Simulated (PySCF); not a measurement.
# Solver options tried on SF5

Aim: find out which solver settings change the answer for SF5.

Computed with PySCF 2.14.0. Level: each script names its method and basis.

### Step 1. The starting structure

SF5: 6 atoms, charge 0, spin multiplicity 2.

Bond lengths: S1–F2 1.669 Å, S1–F3 1.669 Å, S1–F4 1.669 Å, S1–F5 1.618 Å, S1–F6 1.669 Å. Angles: F2–S1–F3 177.1°, F2–S1–F4 90.0°, F2–S1–F5 91.5°, F2–S1–F6 90.0°, F3–S1–F4 90.0°, F3–S1–F5 91.5°, F3–S1–F6 90.0°, F4–S1–F5 91.5°, F4–S1–F6 177.1°, F5–S1–F6 91.5°.

### Step 2. The base run

Input file input.py:

```python
from pyscf import gto, scf, mp

mol = gto.M(
    atom='S 0.1078 -0.1879 0; F 0.129 -0.2246 1.6686; F 0.129 -0.2246 -1.6686; F 1.576 0.6061 0; F -0.6976 1.2152 0; F -1.3181 -1.0553 0',
    basis='lanl2dz',
    ecp={'S': 'lanl2dz'},
    charge=0,
    spin=1,
    verbose=3,
)
mf = scf.UHF(mol)
mf.kernel()
mp.MP2(mf, frozen=5).kernel()
mf.dip_moment()
print('orbital energies (hartree):', [e[max(0, n-3):n+3].round(4) for e, n in zip(mf.mo_energy, mol.nelec)])
```

Started as:

```bash
$ OMP_NUM_THREADS=1 python input.py
```

Its log is not repeated here.

In short: E(SCF) = -506.730172 Eh, E(MP2) − E(SCF) = -0.68165 Eh, ⟨S²⟩ = 0.797, μ = 1.03 D (of the SCF density).

### Step 3. Point-group symmetry on

Run 1 changes point-group symmetry: off → on.

Edit input.py of step 2 so:

```diff
@@ -8,2 +8,3 @@
     spin=1,
+    symmetry=True,
     verbose=3,
```

Started as:

```bash
$ OMP_NUM_THREADS=1 python input.py
```

What it wrote:

```text
converged SCF energy = -506.730171693238  <S^2> = 0.79731125  2S+1 = 2.0467645
E(UMP2) = -507.411824181517  E_corr = -0.681652488278586
E(SCS-UMP2) = -507.383960062381  E_corr = -0.653788369142487
Dipole moment(X, Y, Z, Debye):  0.51061, -0.89205,  0.00000
orbital energies (hartree): [array([-0.7189, -0.7043, -0.5426,  0.0395,  0.1066,  0.1066]), array([-0.7034, -0.6924, -0.5917, -0.099 ,  0.0446,  0.1698])]
```

Run time: 1.8 s. Hardware: 1 thread of Arm Neoverse V1, shared host.

Result: E(SCF) = -506.730172 Eh (no change), E(MP2) − E(SCF) = -0.68165 Eh, ⟨S²⟩ = 0.797, μ = 1.03 D (of the SCF density).

### Step 4. Initial guess random

Run 2 changes initial guess: minao → random.

Edit input.py of step 2 so:

```diff
@@ -11,2 +11,3 @@
 mf = scf.UHF(mol)
+mf.init_guess = 'random'
 mf.kernel()
```

Started as:

```bash
$ OMP_NUM_THREADS=1 python input.py
```

What it wrote:

```text
converged SCF energy = -506.730171693238  <S^2> = 0.79731125  2S+1 = 2.0467645
E(UMP2) = -507.411824181517  E_corr = -0.681652488278587
E(SCS-UMP2) = -507.383960062381  E_corr = -0.653788369142489
Dipole moment(X, Y, Z, Debye):  0.51061, -0.89205,  0.00000
orbital energies (hartree): [array([-0.7189, -0.7043, -0.5426,  0.0395,  0.1066,  0.1066]), array([-0.7034, -0.6924, -0.5917, -0.099 ,  0.0446,  0.1698])]
```

It took 1.7 s on 1 thread of Arm Neoverse V1, shared host.

Outcome: E(SCF) = -506.730172 Eh (no change), E(MP2) − E(SCF) = -0.68165 Eh, ⟨S²⟩ = 0.797, μ = 1.03 D (of the SCF density).

### Step 5. Smearing width 0.01 hartree

Run 3 changes smearing width: none → 0.01 hartree; step after the SCF: mp2 → none.

Edit input.py of step 2 so:

```diff
@@ -1,2 +1,2 @@
-from pyscf import gto, scf, mp
+from pyscf import gto, scf
 
@@ -11,4 +11,4 @@
 mf = scf.UHF(mol)
+mf = scf.addons.smearing_(mf, sigma=0.01, method='fermi')
 mf.kernel()
-mp.MP2(mf, frozen=5).kernel()
 mf.dip_moment()
```

Started as:

```bash
$ OMP_NUM_THREADS=1 python input.py
```

What it wrote:

```text
converged SCF energy = -506.618854120182  <S^2> = 1.4210855e-14  2S+1 = 1
Dipole moment(X, Y, Z, Debye):  0.43509, -0.76059, -0.00000
orbital energies (hartree): [array([-0.7007, -0.6607, -0.3198,  0.0401,  0.1369,  0.1369]), array([-0.7215, -0.7007, -0.6607, -0.3198,  0.0401,  0.1369])]
```

Run time: 1.4 s. Hardware: 1 thread of Arm Neoverse V1, shared host.

This run: E(SCF) = -506.618854 Eh, ⟨S²⟩ = 0.000, μ = 0.88 D.

Smearing with one chemical potential does not keep the typed spin. The energy is that at the smeared occupations, without the entropy term. Smearing with one chemical potential need not keep the typed spin, and ⟨S²⟩ has no meaning at fractional occupations. Both spins end with the same levels: the smearing has lost the typed open shell.

### Step 6. Comparison

```tsv
run	E(SCF) (hartree)	from base (eV)	SCF dipole (D)	after the SCF
base	-506.730172	0	1.03	MP2 correlation -18.549 eV, core frozen
point-group symmetry on	-506.730172	0.0000	1.03	MP2 correlation -18.549 eV, core frozen
initial guess random	-506.730172	0.0000	1.03	MP2 correlation -18.549 eV, core frozen
smearing width 0.01 hartree	-506.618854	not comparable	0.88	n/a
```

Wall time on 1 thread of Arm Neoverse V1, shared host, start-up included: base 1.9 s; point-group symmetry on 1.8 s; initial guess random 1.7 s; smearing width 0.01 hartree 1.4 s.

What this shows: No change of the SCF energy comes from point-group symmetry on or initial guess random. PySCF falls back to minao for a guess that it doesn't know or can't read, so that run repeats the base.
